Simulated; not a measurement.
bcc Mo was calculated with PBE (plane waves, PAW).

A relaxed, unreconstructed slab of the (111) face has 18 atoms, two equal faces of 17.307 Å² each and an energy of -89201.9289 eV. A bulk cell of 3 atoms with the same orientation and in-plane k mesh has -14868.0690 eV. Energies are extrapolated to zero smearing.

Run with plane-wave cutoff 500 eV, 18×18×1 k mesh (along the axes of the cell as run), Fermi–Dirac smearing 0.1 eV, scalar-relativistic PAW data made under PBE.

Worked out: γ = (E_slab − N E_bulk per atom)/2A = [-89201.9289 − 18 × (-14868.0690/3)]/(2 × 17.307) = 0.1874 eV/Å². With 16.022 J/m² per eV/Å² this is 3.00 J/m², or 3.24 eV per surface cell and face.
